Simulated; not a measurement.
**Nudged elastic band run: C3H7NS**

The input (input.yaml):

```yaml
crystal:
  periodic: [false, false, false]
  atoms:
    - { symbol: C, position_ang: [-1.431391, -0.315812, 0.452966] }
    - { symbol: "N", position_ang: [-0.444135, 0.762119, 0.515668] }
    - { symbol: C, position_ang: [0.803088, 0.728429, -0.011254] }
    - { symbol: C, position_ang: [1.196456, -0.543956, -0.710095] }
    - { symbol: S, position_ang: [1.856213, 2.073984, 0.129707] }
    - { symbol: H, position_ang: [-2.316719, -0.004595, 1.010837] }
    - { symbol: H, position_ang: [-1.728596, -0.528576, -0.581532] }
    - { symbol: H, position_ang: [-1.04339, -1.237122, 0.903089] }
    - { symbol: H, position_ang: [-0.698149, 1.624293, 0.983366] }
    - { symbol: H, position_ang: [2.200795, -0.440438, -1.117592] }
    - { symbol: H, position_ang: [0.500344, -0.778879, -1.527999] }
    - { symbol: H, position_ang: [1.182485, -1.394547, -0.01316] }
basis:
  gaussian: { orbitals: "6-31G" }
hamiltonian:
  xc: r2scan
  dispersion: d4
neb:
  order_check: false
  images: 9
  f_tol: 0.05
  max_iterations: 60
  initial_path: idpp
  optimiser: fire
  climbing: immediate
  final_atoms:
    - { symbol: C, position_ang: [-1.39599483, -0.35440996, 0.52835186] }
    - { symbol: "N", position_ang: [-0.38523583, 0.69734949, 0.64247743] }
    - { symbol: C, position_ang: [0.81612339, 0.71440789, 0.01718725] }
    - { symbol: C, position_ang: [1.12212254, -0.4617724, -0.86902085] }
    - { symbol: S, position_ang: [1.90972062, 2.01599784, 0.24204537] }
    - { symbol: H, position_ang: [-1.74733171, -0.46182508, -0.50529356] }
    - { symbol: H, position_ang: [-1.00566908, -1.32189375, 0.86710086] }
    - { symbol: H, position_ang: [-2.2466656, -0.0843328, 1.15731518] }
    - { symbol: H, position_ang: [-0.58204642, 1.4945206, 1.23669809] }
    - { symbol: H, position_ang: [2.10446614, -0.33207461, -1.32070105] }
    - { symbol: H, position_ang: [0.37206174, -0.56110525, -1.66698392] }
    - { symbol: H, position_ang: [1.11545002, -1.39996198, -0.29517566] }
```

Command:

```bash
$ dft run input.yaml --threads 1 --pin off --max-ram 2048MiB --backend cpu --events-out ev --progress --plain --runs-dir out
```

Output, in part (warnings, iteration lines, the closing report on the highest movable image, with atoms numbered from 0):

```
NEB end point (image 0): max|allowed force component| = 1.147e-2 eV/Å (the criterion of neb.relax_end_points is 1.000e-2)
NEB end point (image 10): max|allowed force component| = 6.767e-3 eV/Å (the criterion of neb.relax_end_points is 1.000e-2)
NEB iter   1: max|band force component| = 1.329e0 eV/Å  barrier→ = 0.3147 eV  barrier← = 0.3149 eV  CI = image 5  Δτ_max = 0.0240 Å  (281 SCF iters)
NEB iter   2: max|band force component| = 1.079e0 eV/Å  barrier→ = 0.2351 eV  barrier← = 0.2352 eV  CI = image 5  Δτ_max = 0.0417 Å  (264 SCF iters)
NEB iter   3: max|band force component| = 7.582e-1 eV/Å  barrier→ = 0.1674 eV  barrier← = 0.1675 eV  CI = image 5  Δτ_max = 0.0539 Å  (265 SCF iters)
NEB iter   4: max|band force component| = 8.407e-1 eV/Å  barrier→ = 0.1042 eV  barrier← = 0.1043 eV  CI = image 5  Δτ_max = 0.0592 Å  (265 SCF iters)
NEB iter   5: max|band force component| = 5.211e-1 eV/Å  barrier→ = 0.0769 eV  barrier← = 0.0771 eV  CI = image 5  Δτ_max = 0.0023 Å  (265 SCF iters)
NEB iter   6: max|band force component| = 4.433e-1 eV/Å  barrier→ = 0.0715 eV  barrier← = 0.0716 eV  CI = image 5  Δτ_max = 0.0042 Å  (206 SCF iters)
NEB iter   7: max|band force component| = 3.027e-1 eV/Å  barrier→ = 0.0641 eV  barrier← = 0.0643 eV  CI = image 5  Δτ_max = 0.0050 Å  (234 SCF iters)
NEB iter   8: max|band force component| = 3.475e-1 eV/Å  barrier→ = 0.0582 eV  barrier← = 0.0584 eV  CI = image 5  Δτ_max = 0.0053 Å  (234 SCF iters)
NEB iter   9: max|band force component| = 3.287e-1 eV/Å  barrier→ = 0.0536 eV  barrier← = 0.0538 eV  CI = image 5  Δτ_max = 0.0055 Å  (219 SCF iters)
NEB iter  10: max|band force component| = 2.868e-1 eV/Å  barrier→ = 0.0492 eV  barrier← = 0.0494 eV  CI = image 5  Δτ_max = 0.0064 Å  (212 SCF iters)
NEB iter  11: max|band force component| = 2.049e-1 eV/Å  barrier→ = 0.0456 eV  barrier← = 0.0458 eV  CI = image 5  Δτ_max = 0.0067 Å  (230 SCF iters)
NEB iter  12: max|band force component| = 2.417e-1 eV/Å  barrier→ = 0.0433 eV  barrier← = 0.0435 eV  CI = image 5  Δτ_max = 0.0012 Å  (239 SCF iters)
NEB iter  13: max|band force component| = 1.983e-1 eV/Å  barrier→ = 0.0420 eV  barrier← = 0.0422 eV  CI = image 5  Δτ_max = 0.0022 Å  (190 SCF iters)
NEB iter  14: max|band force component| = 1.760e-1 eV/Å  barrier→ = 0.0403 eV  barrier← = 0.0405 eV  CI = image 5  Δτ_max = 0.0031 Å  (202 SCF iters)
NEB iter  15: max|band force component| = 1.693e-1 eV/Å  barrier→ = 0.0388 eV  barrier← = 0.0390 eV  CI = image 5  Δτ_max = 0.0038 Å  (206 SCF iters)
NEB iter  16: max|band force component| = 1.548e-1 eV/Å  barrier→ = 0.0374 eV  barrier← = 0.0376 eV  CI = image 5  Δτ_max = 0.0044 Å  (201 SCF iters)
NEB iter  17: max|band force component| = 1.432e-1 eV/Å  barrier→ = 0.0361 eV  barrier← = 0.0363 eV  CI = image 5  Δτ_max = 0.0051 Å  (201 SCF iters)
NEB iter  18: max|band force component| = 1.406e-1 eV/Å  barrier→ = 0.0350 eV  barrier← = 0.0352 eV  CI = image 5  Δτ_max = 0.0062 Å  (197 SCF iters)
NEB iter  19: max|band force component| = 1.802e-1 eV/Å  barrier→ = 0.0337 eV  barrier← = 0.0338 eV  CI = image 5  Δτ_max = 0.0072 Å  (193 SCF iters)
NEB iter  20: max|band force component| = 1.131e-1 eV/Å  barrier→ = 0.0319 eV  barrier← = 0.0320 eV  CI = image 5  Δτ_max = 0.0082 Å  (203 SCF iters)
NEB iter  21: max|band force component| = 1.412e-1 eV/Å  barrier→ = 0.0304 eV  barrier← = 0.0306 eV  CI = image 5  Δτ_max = 0.0088 Å  (207 SCF iters)
NEB iter  22: max|band force component| = 7.995e-2 eV/Å  barrier→ = 0.0292 eV  barrier← = 0.0294 eV  CI = image 5  Δτ_max = 0.0092 Å  (201 SCF iters)
NEB iter  23: max|band force component| = 1.263e-1 eV/Å  barrier→ = 0.0287 eV  barrier← = 0.0288 eV  CI = image 5  Δτ_max = 0.0005 Å  (206 SCF iters)
NEB iter  24: max|band force component| = 9.642e-2 eV/Å  barrier→ = 0.0285 eV  barrier← = 0.0287 eV  CI = image 5  Δτ_max = 0.0008 Å  (169 SCF iters)
NEB iter  25: max|band force component| = 4.862e-2 eV/Å  barrier→ = 0.0283 eV  barrier← = 0.0285 eV  CI = image 5  Δτ_max = 0.0295 Å  (172 SCF iters)
NEB iter  26: max|band force component| = 5.323e-2 eV/Å  barrier→ = 0.0271 eV  barrier← = 0.0273 eV  CI = image 5  Δτ_max = 0.0322 Å  (30 SCF iters)
NEB iter  27: max|band force component| = 4.601e-2 eV/Å  barrier→ = 0.0269 eV  barrier← = 0.0271 eV  CI = image 5  Δτ_max = 0.0000 Å  (495 SCF iters)
Total energy: -15544.80419512 eV, -571.2610175241 hartree
Atom 0 at    -1.330324    -0.473163     0.693024 Å, force    -0.002401    -0.003950    -0.000372 eV/Å
Atom 1 at    -0.288882     0.547442     0.797468 Å, force     0.010049     0.012434     0.004150 eV/Å
Atom 2 at     0.804845     0.704771     0.014190 Å, force     0.000749     0.005715     0.004201 eV/Å
Atom 3 at     0.999796    -0.269597    -1.116681 Å, force    -0.003598    -0.006744     0.002043 eV/Å
Atom 4 at     1.917034     1.976899     0.319825 Å, force    -0.003384    -0.000376    -0.000201 eV/Å
Atom 5 at    -2.311430    -0.004697     0.548933 Å, force     0.002849    -0.000872     0.001666 eV/Å
Atom 6 at    -1.131592    -1.127299    -0.155734 Å, force    -0.000319     0.002740     0.001568 eV/Å
Atom 7 at    -1.362094    -1.084385     1.603385 Å, force    -0.000018     0.001942    -0.001849 eV/Å
Atom 8 at    -0.376597     1.227073     1.546608 Å, force    -0.003947    -0.010233    -0.007228 eV/Å
Atom 9 at     1.908472    -0.010229    -1.657778 Å, force     0.001928     0.001272     0.001551 eV/Å
Atom 10 at     0.153094    -0.243205    -1.816924 Å, force    -0.000900     0.000813    -0.003301 eV/Å
Atom 11 at     1.094678    -1.298709    -0.742315 Å, force    -0.001008    -0.002740    -0.002228 eV/Å
Dipole moment:    -0.910051    -0.785735     0.007346 e Å
```

The run converged. The band force fell under the threshold earlier too, but the program's further tests of the path sent the band on. Another band between the same ends (9 images) ends at a top of the same energy, where a vibrational analysis finds 1 clearly imaginary mode. Limits of this set-up: no polarisation functions.

Final band (atoms are numbered from 1 in the order of the input):

| image | path coordinate (Å) | energy (kcal/mol) | dihedral H7–C1–N2–H9 (°) |
| --- | --- | --- | --- |
| 0 | 0.00 | 0.0 | 116 |
| 1 | 0.36 | 0.0 | 129 |
| 2 | 0.72 | 0.2 | 142 |
| 3 | 1.08 | 0.4 | 155 |
| 4 | 1.44 | 0.5 | 167 |
| 5 | 1.80 | 0.6 | 179 |
| 6 | 2.15 | 0.6 | -170 |
| 7 | 2.51 | 0.4 | -158 |
| 8 | 2.86 | 0.2 | -146 |
| 9 | 3.21 | 0.0 | -133 |
| 10 | 3.56 | 0.0 | -120 |

The run took 8.8 min on 1 thread of AMD EPYC 9R45 96-Core Processor (Zen 5), on a shared host, peak memory 0.17 GiB.
